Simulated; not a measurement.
# singlet [BH2]+: levels of theory compared

Wanted: a comparison of 6 runs (HF/3-21G, r2SCAN/3-21G, revPBE/3-21G, wB97M-V/3-21G, PBE0/6-311G**, CCSD(T)/6-311G**) of singlet [BH2]+. 

The results are computed with an electronic-structure code.

58 further runs of the same task are left out: 58 set aside as unsound or not needed.

## 1. The molecule

[BH2]+: 3 atoms, total charge +1, spin state singlet. As SMILES of the parent species, `[BH2]`. Geometry: relaxed at GFN2-xTB. That shape belongs to the parent species and isn't relaxed for this state.

Bond lengths: B1–H2 1.159 Å, B1–H3 1.159 Å. Angles: H2–B1–H3 128.4°.

## 2. The energy at HF/3-21G (run 1)

Contents of run.yaml:

```yaml
crystal:
  periodic: [false, false, false]
  atoms:
    - {symbol: B, position_ang: [0.262840, -0.166230, 0.128640]}
    - {symbol: H, position_ang: [0.280020, 0.985320, 0.260980]}
    - {symbol: H, position_ang: [-0.542860, -0.819090, -0.389630]}
basis:
  gaussian:
    orbitals: 3-21G.json
hamiltonian:
  xc: hf
accuracy: high
total_charge: 1
```

The basis set 3-21G is read from a file made from the Basis Set Exchange's data (not shown).

On the command line:

```console
dft run run.yaml --threads 1 --pin off --max-ram 2610MiB --events-out events.jsonl --progress --plain --runs-dir runs
```

The log of the run:

```text
Warning: RAYON_NUM_THREADS=1 ignored (pool sized by the plan → 1); use --threads N
Functional definition: HF
  name "HF"
  exchange = exact_x
  correlation = 0
250 factors; integrals over basis functions are off by at most 1.0e-8 eV
mean field evaluation 1: about -687.6914 eV, gradient 8.0e0 eV
mean field evaluation 2: about -687.6798 eV, gradient 8.0e0 eV
mean field evaluation 4: about -687.9672 eV, gradient 3.3e-1 eV
mean field evaluation 8: about -687.9679 eV, gradient 9.0e-5 eV
mean field -687.96786960 eV, -25.2823528864 hartree, gradient 1.9e-8 eV, S^2 0.000000; 0 other end points of the search recorded, 0 dependent functions left out
reference -687.96786960 eV, -25.2823528864 hartree; 3, 3 occupied and 10, 10 virtual orbitals, 250 factors
Total energy: -687.96786960 eV, -25.2823528864 hartree
```

Wall time 0.06 s (1 thread of Arm Neoverse V1, shared host).

## 3. A single-point energy at r2SCAN/3-21G (run 2)

Changes to run.yaml since step 2:

```diff
@@ -7,7 +7,6 @@
 basis:
-  gaussian:
-    orbitals: 3-21G.json
-hamiltonian:
-  xc: hf
+  gaussian: {orbitals: 3-21G.json}
+total_charge: 1
+magnetization: {spin_polarized: false, initial_magnetization: 0}
+hamiltonian: {xc: r2scan}
 accuracy: high
-total_charge: 1
```

The basis set 3-21G is read from a file made from the Basis Set Exchange's data (not shown).

On the command line:

```console
dft run run.yaml --threads 1 --pin off --max-ram 2610MiB --events-out events.jsonl --progress --plain --runs-dir runs
```

The log of the run:

```text
Warning: RAYON_NUM_THREADS=1 ignored (pool sized by the plan → 1); use --threads N
Functional definition: r2SCAN
  name "r2SCAN"
  parameter k0 = 0.174
  parameter k1 = 0.065
  parameter a1 = 4.9479
  exchange = r2scan_x(k0 = k0, k1 = k1, a1 = a1)
  correlation = r2scan_c
250 factors; integrals over basis functions are off by at most 1.0e-8 eV
mean field evaluation 1: about -691.0881 eV, gradient 9.7e0 eV
mean field evaluation 2: about -691.4657 eV, gradient 3.3e0 eV
mean field evaluation 4: about -691.5218 eV, gradient 5.0e-2 eV
mean field evaluation 8: about -691.4940 eV, gradient 8.3e-4 eV
mean field -691.49395071 eV, -25.4119339773 hartree, gradient 4.9e-8 eV, S^2 0.000000; 0 other end points of the search recorded, 0 dependent functions left out
reference -691.49395109 eV, -25.4119339910 hartree; 3, 3 occupied and 10, 10 virtual orbitals, 250 factors
Total energy: -691.49395109 eV, -25.4119339910 hartree
```

Wall time 0.91 s (1 thread of Arm Neoverse V1, shared host).

Runs 3 to 5 aren't shown in full; the table further down has their settings and results.

## 4. A single-point energy at CCSD(T)/6-311G(d,p) (run 6)

Contents of input.yaml:

```yaml
crystal:
  periodic: [false, false, false]
  atoms:
    - {symbol: B, position_ang: [0.262840, -0.166230, 0.128640]}
    - {symbol: H, position_ang: [0.280020, 0.985320, 0.260980]}
    - {symbol: H, position_ang: [-0.542860, -0.819090, -0.389630]}
basis:
  gaussian:
    orbitals: 6-311G_st__st_.json
total_charge: 1
correlation:
  method: ccsd_t
  frozen_orbitals: {B: 1, H: 0}
accuracy: high
scf:
  omitted_lower_state_checks: [cluster_reference, increment]
```

The basis set 6-311G** is read from a file made from the Basis Set Exchange's data (not shown).

On the command line:

```console
dft run input.yaml --threads 1 --pin off --max-ram 2610MiB --events-out events.jsonl --progress --plain --runs-dir runs
```

The log of the run:

```text
Warning: RAYON_NUM_THREADS=1 ignored (pool sized by the plan → 1); use --threads N
[... 4 set-up lines as earlier in the session ...]
these checks for a lower state are left out or cut short: cluster_reference, increment
533 factors; integrals over basis functions are off by at most 6.2e-9 eV
mean field evaluation 1: about -691.9252 eV, gradient 9.3e0 eV
mean field evaluation 2: about -691.9247 eV, gradient 9.3e0 eV
mean field evaluation 4: about -692.2647 eV, gradient 3.6e-1 eV
mean field evaluation 8: about -692.2656 eV, gradient 3.2e-8 eV
mean field -692.26562958 eV, -25.4402926524 hartree, gradient 8.1e-9 eV, S^2 0.000000; 0 other end points of the search recorded, 0 dependent functions left out
1 core orbitals not correlated: weight in the atoms' cores, before any rotation towards them, 1.000 or more for the frozen orbitals, at most 0.000 for the correlated occupied ones
reference -692.26562958 eV, -25.4402926524 hartree; 2, 2 occupied and 27, 27 virtual orbitals, 533 factors
second order -1.64486326 eV of doubles, -0.00000000 eV of singles
cycle   1  -1.99034677 eV  change   -3.5e-1 eV  update   4.1e-2
cycle   2  -2.13253276 eV  change   -1.4e-1 eV  update   1.5e-2
cycle   3  -2.13513806 eV  change   -2.6e-3 eV  update   3.8e-3
cycle   4  -2.13548293 eV  change   -3.4e-4 eV  update   1.0e-3
cycle   5  -2.13533893 eV  change    1.4e-4 eV  update   2.3e-4
cycle   6  -2.13536195 eV  change   -2.3e-5 eV  update   4.9e-5
cycle   7  -2.13538138 eV  change   -1.9e-5 eV  update   1.3e-5
cycle   8  -2.13537591 eV  change    5.5e-6 eV  update   3.5e-6
cycle   9  -2.13537643 eV  change   -5.2e-7 eV  update   9.9e-7
cycle  10  -2.13537667 eV  change   -2.5e-7 eV  update   2.2e-7
cycle  11  -2.13537668 eV  change   -5.7e-9 eV  update   5.3e-8
cycle  12  -2.13537668 eV  change   4.8e-10 eV  update   1.7e-8
cycle  13  -2.13537667 eV  change    9.1e-9 eV  update   9.9e-9
cycle  14  -2.13537651 eV  change    1.6e-7 eV  update   6.0e-8
cycle  15  -2.13537646 eV  change    5.8e-8 eV  update   2.4e-8
cycle  16  -2.13537645 eV  change    3.6e-9 eV  update   6.0e-9
cycle  17  -2.13537645 eV  change   4.6e-11 eV  update   2.4e-9
cycle  18  -2.13537645 eV  change  -2.1e-10 eV  update  6.7e-10
cycle  19  -2.13537645 eV  change  -2.2e-10 eV  update  1.8e-10
perturbative correction -0.02171663 eV, -0.0007980716 hartree
Total energy: -694.42272266 eV, -25.5195643612 hartree
Checks for a lower state left out: cluster_reference, increment
```

Run time: 0.28 s. Hardware: 1 thread of Arm Neoverse V1, shared host.

## 5. The series

| run | level | frozen core orbitals | energy (Eh) | wall time |
| --- | --- | --- | --- | --- |
| 1 | HF/3-21G | – | -25.282353 | 0.06 s |
| 2 | r2SCAN/3-21G | – | -25.411934 | 0.91 s |
| 3 | revPBE/3-21G | – | -25.431574 | 0.34 s |
| 4 | wB97M-V/3-21G | – | -25.422526 | 3.6 s |
| 5 | PBE0/6-311G** | – | -25.551815 | 0.54 s |
| 6 | CCSD(T)/6-311G** | 1 | -25.519564 | 0.28 s |

## 6. What came out

| quantity | value |
| --- | --- |
| run 6: total energy | -25.51956 Eh |
| run 6: correlation energy (1 core orbital frozen) | -79.3 mEh |
| run 6: (T) correction | -0.80 mEh |
| run 6: T1 diagnostic | 0.009 |

What this shows: Totals of different functionals can't be ranked against each other. All runs together took 5.8 s, the longest 3.6 s.
